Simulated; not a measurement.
**α-phase S: properties by level of theory**

```csv
level (code),volume per atom (Å³/atom),cohesive energy (eV/atom)
LDA,22.48,3.86
PBE,38.54,3.06
PBE-D3(BJ),24.96,3.25
r²SCAN+rVV10,25.08,3.08
```

Caveats: PBE's cell is far larger than the published one (25.76 Å³/atom), since PBE lacks the dispersion that holds the S₈ rings to one another, and its energy is so flat in volume that the volume is only roughly determined; the relaxation could not lower the start's symmetry, so the cell can be a saddle point above a distorted one (LDA, PBE, PBE-D3(BJ), r²SCAN+rVV10). The program's density-functional and Hartree–Fock values are scalar-relativistic unless marked +SOC, with PAW data made under PBE.

Free atoms are spin-polarised, in the lowest state found; at levels without +SOC their spin–orbit coupling is left out.

The computed numbers hold no vibrational or temperature effects.

The program is a first-principles code.
